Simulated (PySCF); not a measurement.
Spectrum to structure. Theory: TDDFT B3LYP/def2-SVPD, vertical, gas phase, core orbitals frozen in the response in PySCF 2.14.0, density-fitted response routines. Geometries: PBE0-D3(BJ)/def2-SVP, one conformer each.

```json
{"state": "S1", "λ (nm)": "207.4", "f": "0.072"}
{"state": "S2", "λ (nm)": "194.1", "f": "0.075"}
{"state": "S3", "λ (nm)": "187.2", "f": "0.0063"}
{"state": "S4", "λ (nm)": "177.0", "f": "0.021"}
{"state": "S5", "λ (nm)": "174.2", "f": "0.255"}
{"state": "S6", "λ (nm)": "167.9", "f": "0.351"}
```

Orbital energies (eV): HOMO-3 -9.65, HOMO-2 -9.51, HOMO-1 -7.30, HOMO -6.96, LUMO -0.35, LUMO+1 0.46, LUMO+2 0.57.

Question: Which structure fits? All have the formula C6H10.
A. `C=CCC(=C)C`
B. `C1CC2(C1)CC2`
C. `C=C/C(C)=C/C`

Answer: A. Its S1 lies at 5.98 eV; the nearest of the others has S1 at 5.53 eV. S1 is HOMO→LUMO (85%), HOMO→LUMO+1 (10%). Löwdin shares by element: HOMO carbon 82% or more (atoms not listed hold the other 18%); LUMO carbon 68% or more (atoms not listed hold the other 32%). At the same level the other candidates give, for their lowest levels:
- `C=C/C(C)=C/C`: 224 nm (f 0.701); 214 nm (f 0.005); 194 nm (f 0.003); 191 nm (f 0.009); 187 nm (f 0.003); T1 3.18 eV; HOMO -6.17, LUMO -0.79 eV
- `C1CC2(C1)CC2`: 174 nm (f 0.026); 168 nm (f 0.003); 167 nm (f 0.015); 162 nm (f 0.007); 161 nm (f 0.018); T1 7.03 eV; HOMO -7.39, LUMO 0.64 eV

Conformer computed: `[CH2:1]=[CH:2][CH2:3][C:4](=[CH2:5])[CH3:6]`: C1–C2–C3–C4 118°, C2–C3–C4–C5 113°.
Triplets come from the Tamm–Dancoff approximation.

Time and hardware: 3 timed runs behind this (TDDFT B3LYP/def2-SVPD; inputs of 16 atoms) took 27 s to 2 min of wall time each, on one thread of Arm Neoverse V1 or Intel Xeon Platinum 8488C. The hosts were shared with other jobs.
